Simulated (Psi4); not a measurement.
**CH2BF (SMILES B[C]F): UB2PLYP/cc-pVQZ (density fitting, density fitting for correlation, sweep point 6)**

Aim: the vertical ionisation energy of CH2BF at UB2PLYP/cc-pVQZ (density fitting, density fitting for correlation, sweep point 6), from 2 runs. 

Program for the calculation: Psi4 1.11.

## Step 1: The structure to begin with

CH2BF: 5 atoms, total charge 0, spin state triplet. As SMILES, `B[C]F`. Geometry: relaxed at GFN2-xTB.

Bond lengths: B1–C2 1.475 Å, C2–F3 1.312 Å, B1–H4 1.167 Å, B1–H5 1.176 Å. Angles: B1–C2–F3 134.8°, C2–B1–H4 120.2°, C2–B1–H5 118.7°, H4–B1–H5 121.1°.

## Step 2: A single-point energy at UB2PLYP/cc-pVQZ (density fitting, density fitting for correlation, sweep point 6)

job.dat

```
memory 1600 MB

molecule {
  0 3
  B     -0.505570    -0.250120    -0.120900
  C      0.899880     0.179790    -0.245440
  F      1.716060     0.896670     0.490070
  H     -0.994750    -0.904870    -0.953460
  H     -1.115610     0.078530     0.829720
  symmetry c1
}

set {
  basis                cc-pVQZ
  reference            uks
  puream               true
  scf_type             df
  dft_radial_points    99
  dft_spherical_points 590
  num_frozen_docc      0
  maxiter              150
}

E = energy('b2plyp')
print_variables()
```

The run is started by

```
psi4 -i job.dat -o job.out -n 1
```

job.out:

```text
Psi4 1.11 release

   => Loading Basis Set <=

    Name: CC-PVQZ
    Role: ORBITAL
    Keyword: BASIS

         ---------------------------------------------------------
                                   SCF
                              UKS Reference
                        1 Threads,   1525 MiB Core
         ---------------------------------------------------------

  ==> Geometry <==

    Molecular point group: c1
    Full point group: C1

    Geometry (in Angstrom), charge = 0, multiplicity = 3:

       Center              X                  Y                   Z               Mass
    ------------   -----------------  -----------------  -----------------  -----------------
         B           -1.316687387031    -0.604620998356    -0.232421117607    11.009305360000
         C            0.088762612969    -0.174710998356    -0.356961117607    12.000000000000
         F            0.904942612969     0.542169001644     0.378548882393    18.998403162730
         H           -1.805867387031    -1.259370998356    -1.064981117607     1.007825032230
         H           -1.926727387031    -0.275970998356     0.718198882393     1.007825032230

  Running in c1 symmetry.

  Rotational constants: A =      3.73837  B =      0.30419  C =      0.28130 [cm^-1]
  Rotational constants: A = 112073.49489  B =   9119.46521  C =   8433.24974 [MHz]
  Nuclear repulsion =   52.288590755572180

  Charge       = 0
  Multiplicity = 3
  Electrons    = 22
  Nalpha       = 12
  Nbeta        = 10

  ==> Algorithm <==

  SCF Algorithm Type is DF.
  DIIS enabled.
  MOM disabled.
  Fractional occupation disabled.
  Guess Type is SAD.
  Energy threshold   = 1.00e-06
  Density threshold  = 1.00e-06
  Integral threshold = 1.00e-12

  ==> Primary Basis <==

  Basis Set: CC-PVQZ
    Blend: CC-PVQZ
    Number of shells: 65
    Number of basis functions: 225
    Number of Cartesian functions: 280
    Spherical Harmonics?: true
    Max angular momentum: 4

  ==> DFT Potential <==

   => LibXC <=

    Version 7.1.2

   => Composite Functional: B2PLYP <=

    B2PLYP Double Hybrid Exchange-Correlation Functional

    Deriv               =              1
    GGA                 =           TRUE
    Meta                =          FALSE

    Exchange Hybrid     =           TRUE
    MP2 Hybrid          =           TRUE

   => Exchange Functionals <=

    0.4700     XC_GGA_X_B88

   => Exact (HF) Exchange <=

    0.5300               HF

   => Correlation Functionals <=

    0.7300     XC_GGA_C_LYP

   => MP2 Correlation <=

    0.2700       MP2

   => LibXC Density Thresholds  <==

    XC_GGA_C_LYP:  1.00E-14
    XC_GGA_X_B88:  1.00E-15

   => Molecular Quadrature <=

    Radial Scheme          =       TREUTLER
    Pruning Scheme         =           NONE
    Nuclear Scheme         =       TREUTLER

    Blocking Scheme        =         OCTREE
    BS radius alpha        =              1
    Pruning alpha          =              1
    Radial Points          =             99
    Spherical Points       =            590
    Total Points           =         282183
    Total Blocks           =           2104
    Max Points             =            256
    Max Functions          =            224
    Weights Tolerance      =       1.00E-15

   => Loading Basis Set <=

    Name: (CC-PVQZ AUX)
    Role: JKFIT
    Keyword: DF_BASIS_SCF

  ==> Integral Setup <==

  DFHelper Memory: AOs need 0.167 GiB; user supplied 0.167 GiB.
  SCF_SUBTYPE=INCORE selected. In-core MEM_DF algorithm will be used.
  Using in-core AOs.

  ==> MemDFJK: Density-Fitted J/K Matrices <==

    J tasked:                   Yes
    K tasked:                   Yes
    wK tasked:                   No
    Memory [MiB]:               170
    Algorithm:                 Core
    Schwarz Cutoff:           1E-12
    Mask sparsity (%):       3.5911
    Fitting Condition:        1E-10

   => Auxiliary Basis Set <=

  Basis Set: (CC-PVQZ AUX)
    Blend: CC-PVQZ-JKFIT
    Number of shells: 110
    Number of basis functions: 420
    Number of Cartesian functions: 558
    Spherical Harmonics?: true
    Max angular momentum: 5

  Cached 50.0% of DFT collocation blocks in 0.699 [GiB].

  Minimum eigenvalue in the overlap matrix is 1.5239639296E-04.
  Reciprocal condition number of the overlap matrix is 2.1984174001E-05.
    Using symmetric orthogonalization.

  ==> Pre-Iterations <==

  SCF Guess: Superposition of Atomic Densities via on-the-fly atomic UHF (no occupation information).

   -------------------------
    Irrep   Nso     Nmo
   -------------------------
     A        225     225
   -------------------------
    Total     225     225
   -------------------------

  ==> Iterations <==

                           Total Energy        Delta E     RMS |[F,P]|

   @DF-UKS iter SAD:  -162.88307368965312   -1.62883e+02   0.00000e+00
   @DF-UKS iter   1:  -163.57751228446932   -6.94439e-01   1.55210e-03 ADIIS/DIIS
   @DF-UKS iter   2:  -163.63731714020759   -5.98049e-02   8.59430e-04 ADIIS/DIIS
   @DF-UKS iter   3:  -163.65828962804395   -2.09725e-02   2.56764e-04 ADIIS/DIIS
   @DF-UKS iter   4:  -163.65986906404885   -1.57944e-03   1.25876e-04 ADIIS/DIIS
   @DF-UKS iter   5:  -163.66048387037904   -6.14806e-04   4.09034e-05 DIIS
   @DF-UKS iter   6:  -163.66058864669535   -1.04776e-04   1.56929e-05 DIIS
   @DF-UKS iter   7:  -163.66061902634701   -3.03797e-05   5.16147e-06 DIIS
   @DF-UKS iter   8:  -163.66062106153464   -2.03519e-06   1.22134e-06 DIIS
   @DF-UKS iter   9:  -163.66062120795604   -1.46421e-07   3.62125e-07 DIIS
  Energy and wave function converged.

  ==> Post-Iterations <==

   Electrons on quadrature grid:
      Nalpha   =   12.0000000534 ; deviation = 5.339e-08
      Nbeta    =   10.0000000497 ; deviation = 4.971e-08
      Ntotal   =   22.0000001031 ; deviation = 1.031e-07

   @Spin Contamination Metric:   6.976007493E-03
   @S^2 Expected:                2.000000000E+00
   @S^2 Observed:                2.006976007E+00
   @S   Expected:                1.000000000E+00
   @S   Observed:                1.000000000E+00

    Orbital Energies [Eh]
    ---------------------

    Alpha Occupied:

       1A    -25.423587     2A    -10.741694     3A     -7.116057
       4A     -1.454639     5A     -0.825991     6A     -0.675380
       7A     -0.622859     8A     -0.617311     9A     -0.513235
      10A     -0.444195    11A     -0.333273    12A     -0.332777

    Alpha Virtual:

      13A      0.027306    14A      0.085184    15A      0.121851
      16A      0.125573    17A      0.144926    18A      0.162772
      19A      0.179428    20A      0.218167    21A      0.283735
      22A      0.292399    23A      0.295546    24A      0.314321
      25A      0.360375    26A      0.381491    27A      0.428101
      28A      0.431357    29A      0.466043    30A      0.480747
      31A      0.560680    32A      0.586932    33A      0.607742
      34A      0.619966    35A      0.679483    36A      0.693432
      37A      0.695591    38A      0.733115    39A      0.768304
      40A      0.803252    41A      0.815805    42A      0.852973
      43A      0.877403    44A      0.880969    45A      0.946570
      46A      1.005923    47A      1.016460    48A      1.131039
      49A      1.177247    50A      1.186544    51A      1.201643
      52A      1.240340    53A      1.259397    54A      1.272029
      55A      1.292873    56A      1.320655    57A      1.350292
      58A      1.405118    59A      1.422054    60A      1.454564
      61A      1.494265    62A      1.525788    63A      1.584242
      64A      1.647377    65A      1.681288    66A      1.690436
      67A      1.749274    68A      1.799725    69A      1.845389
      70A      1.858004    71A      1.910988    72A      1.984004
      73A      2.019645    74A      2.040767    75A      2.083891
      76A      2.126519    77A      2.133880    78A      2.224426
      79A      2.301795    80A      2.365778    81A      2.368710
      82A      2.414120    83A      2.452987    84A      2.523191
      85A      2.547344    86A      2.567873    87A      2.587129
      88A      2.622448    89A      2.662839    90A      2.675330
      91A      2.733120    92A      2.762597    93A      2.852336
[... 31 lines of this table left out ...]
     187A      8.789602   188A      8.841559   189A      8.932187
     190A      8.973234   191A      9.088233   192A      9.275395
     193A      9.409589   194A      9.529065   195A      9.834514
     196A      9.923533   197A     10.124993   198A     11.152714
     199A     11.573232   200A     11.573234   201A     11.610395
     202A     11.612640   203A     11.930763   204A     11.938348
     205A     12.256156   206A     12.377469   207A     12.437998
     208A     12.829277   209A     12.905480   210A     13.861038
     211A     14.790793   212A     14.792348   213A     15.080067
     214A     15.083922   215A     15.720068   216A     15.767489
     217A     15.874729   218A     16.052691   219A     16.060618
     220A     16.387235   221A     16.473267   222A     17.032511
     223A     18.314476   224A     22.479243   225A     53.802863

    Beta Occupied:

       1A    -25.414250     2A    -10.711167     3A     -7.112323
       4A     -1.431211     5A     -0.754671     6A     -0.642107
       7A     -0.576229     8A     -0.573468     9A     -0.479916
      10A     -0.427829

    Beta Virtual:

      11A     -0.074679    12A     -0.016888    13A      0.093805
      14A      0.094758    15A      0.125325    16A      0.128530
      17A      0.152505    18A      0.178032    19A      0.200115
      20A      0.235951    21A      0.300493    22A      0.313241
      23A      0.318821    24A      0.323767    25A      0.366704
      26A      0.395401    27A      0.449397    28A      0.453099
      29A      0.486331    30A      0.498726    31A      0.566561
      32A      0.608862    33A      0.616823    34A      0.642097
      35A      0.691639    36A      0.703823    37A      0.709694
      38A      0.747316    39A      0.773881    40A      0.820183
      41A      0.828952    42A      0.867633    43A      0.888902
      44A      0.897506    45A      0.955692    46A      1.016964
      47A      1.025923    48A      1.142457    49A      1.187754
      50A      1.205583    51A      1.205897    52A      1.251152
      53A      1.273904    54A      1.287014    55A      1.308482
      56A      1.337007    57A      1.402639    58A      1.418430
      59A      1.429473    60A      1.475234    61A      1.502894
      62A      1.539526    63A      1.604991    64A      1.671627
      65A      1.705970    66A      1.712620    67A      1.757827
      68A      1.823016    69A      1.863607    70A      1.878057
      71A      1.944657    72A      2.026408    73A      2.064243
      74A      2.072453    75A      2.112931    76A      2.157988
      77A      2.164103    78A      2.243546    79A      2.325191
      80A      2.380654    81A      2.391405    82A      2.429908
      83A      2.467619    84A      2.534636    85A      2.566053
      86A      2.584848    87A      2.605950    88A      2.625785
      89A      2.668931    90A      2.680147    91A      2.744615
[... 32 lines of this table left out ...]
     188A      8.854635   189A      8.936502   190A      8.977376
     191A      9.093472   192A      9.278678   193A      9.412956
     194A      9.533341   195A      9.840275   196A      9.926852
     197A     10.129677   198A     11.155886   199A     11.583399
     200A     11.583409   201A     11.617656   202A     11.619867
     203A     11.937523   204A     11.945023   205A     12.265431
     206A     12.383222   207A     12.447406   208A     12.843281
     209A     12.918858   210A     13.867981   211A     14.808840
     212A     14.810438   213A     15.092810   214A     15.096638
     215A     15.729003   216A     15.776929   217A     15.881763
     218A     16.073918   219A     16.082137   220A     16.399815
     221A     16.484985   222A     17.041107   223A     18.319107
     224A     22.505495   225A     53.810443

    Final Occupation by Irrep:
              A
    DOCC [    10 ]
    SOCC [     2 ]
    NA   [    12 ]
    NB   [    10 ]

  @DF-UKS Final Energy:  -163.66062120795604

   => Energetics <=

    Nuclear Repulsion Energy =             52.2885907555721801
    One-Electron Energy =                -327.5672951844666727
    Two-Electron Energy =                 121.4944628098207886
    DFT Exchange-Correlation Energy =      -9.8763795888823118
    Empirical Dispersion Energy =           0.0000000000000000
    VV10 Nonlocal Energy =                  0.0000000000000000
    Total Energy =                       -163.6606212079560407

  UHF NO Occupations:
  HONO-2 :   10  A 1.9980643
  HONO-1 :   11  A 1.0000000
  HONO-0 :   12  A 1.0000000
  LUNO+0 :   13  A 0.0019357
  LUNO+1 :   14  A 0.0006455
  LUNO+2 :   15  A 0.0005350
  LUNO+3 :   16  A 0.0001407

Computation Completed

Properties will be evaluated at   0.000000,   0.000000,   0.000000 [a0]

Properties computed using the SCF density matrix

 Multipole Moments:

 ------------------------------------------------------------------------------------
     Multipole            Electronic (a.u.)      Nuclear  (a.u.)        Total (a.u.)
 ------------------------------------------------------------------------------------

 L = 1.  Multiply by 2.5417464519 to convert [e a0] to [Debye]
 Dipole X            :          3.0072439           -3.0972092           -0.0899653
 Dipole Y            :          1.3169358           -1.3741937           -0.0572578
 Dipole Z            :          0.4167638           -0.4605538           -0.0437900
 Magnitude           :                                                    0.1152813

 ------------------------------------------------------------------------------------

	total time  =         53 seconds =       0.88 minutes

   => Loading Basis Set <=

    Name: (CC-PVQZ AUX)
    Role: RIFIT
    Keyword: DF_BASIS_MP2

	 --------------------------------------------------------
	                          DF-MP2
	      2nd-Order Density-Fitted Moller-Plesset Theory
	              UMP2 Wavefunction,   1 Threads

	 --------------------------------------------------------

	 --------------------------------------------------------
	                 NBF =   225, NAUX =   506
	 --------------------------------------------------------
	   CLASS    FOCC     OCC    AOCC    AVIR     VIR    FVIR
	   ALPHA       0      12      12     213     213       0
	    BETA       0      10      10     215     215       0
	 --------------------------------------------------------

	-----------------------------------------------------------
	 ==================> DF-MP2 Energies <====================
	-----------------------------------------------------------
	 Reference Energy          =    -163.6606212079560407 [Eh]
	 Singles Energy            =      -0.0000000000000000 [Eh]
	 Same-Spin Energy          =      -0.1583274995252962 [Eh]
	 Opposite-Spin Energy      =      -0.5242305267226419 [Eh]
	 Correlation Energy        =      -0.6825580262479382 [Eh]
	 Total Energy              =    -164.3431792342039728 [Eh]
	-----------------------------------------------------------
	 ================> DF-SCS-MP2 Energies <==================
	-----------------------------------------------------------
	 SCS Same-Spin Scale       =       0.3333333333333333 [-]
	 SCS Opposite-Spin Scale   =       1.2000000000000000 [-]
	 SCS Same-Spin Energy      =      -0.0527758331750987 [Eh]
	 SCS Opposite-Spin Energy  =      -0.6290766320671702 [Eh]
	 SCS Correlation Energy    =      -0.6818524652422689 [Eh]
	 SCS Total Energy          =    -164.3424736731982989 [Eh]
	-----------------------------------------------------------

    B2PLYP Energy Summary
    ---------------------
    DFT Reference Energy                  =  -163.6606212079560407
    Scaled MP2 Correlation                =    -0.1842906670869433
    @Final double-hybrid DFT total energy =  -163.8449118750429818

	total time  =          2 seconds =       0.03 minutes

  Variable Map:
  ----------------------------------------------------------------------------
  "B2PLYP DOUBLE-HYBRID CORRECTION ENERGY" =>      -0.184290667087
  "B2PLYP TOTAL ENERGY"                    =>    -163.844911875043
  "CURRENT ENERGY"                         =>    -163.844911875043
  "CURRENT REFERENCE ENERGY"               =>    -163.660621207956
  "DD SOLVATION ENERGY"                    =>       0.000000000000
  "DFT FUNCTIONAL TOTAL ENERGY"            =>    -163.660621207956
  "DFT TOTAL ENERGY"                       =>    -163.844911875043
  "DFT VV10 ENERGY"                        =>       0.000000000000
  "DFT XC ENERGY"                          =>      -9.876379588882
  "DOUBLE-HYBRID CORRECTION ENERGY"        =>      -0.184290667087
  "GRID ELECTRONS ALPHA"                   =>      12.000000053387
  "GRID ELECTRONS BETA"                    =>      10.000000049711
  "GRID ELECTRONS TOTAL"                   =>      22.000000103099
  "NUCLEAR REPULSION ENERGY"               =>      52.288590755572
  "ONE-ELECTRON ENERGY"                    =>    -327.567295184467
  "PCM POLARIZATION ENERGY"                =>       0.000000000000
  "PE ENERGY"                              =>       0.000000000000
  "SCF ITERATION ENERGY"                   =>    -163.660621207956
  "SCF ITERATIONS"                         =>       9.000000000000
  "SCF TOTAL ENERGY"                       =>    -163.660621207956
  "TWO-ELECTRON ENERGY"                    =>     121.494462809821
  "XC GRID RADIAL POINTS"                  =>      99.000000000000
  "XC GRID SPHERICAL POINTS"               =>     590.000000000000
  "XC GRID TOTAL POINTS"                   =>  282183.000000000000

  Array Variable Map:
  ----------------------------------------------------------------------------
  "CURRENT DIPOLE"                         =>      -0.089965297534 ... -0.043790044265 1 by 3
  "SCF DIPOLE"                             =>      -0.089965297534 ... -0.043790044265 1 by 3
  "SCF TOTAL ENERGIES"                     =>    -162.883073689653 ... -163.660621207956 1 by 10

    Psi4 run time: 0:00:55.30
```

Run time: 57 s. Hardware: 1 thread of Intel Xeon Platinum 8259CL at 2.50GHz (Skylake/Cascade Lake), shared host; peak memory 1.1 GiB.

(Part 1 of 2 ends here.)
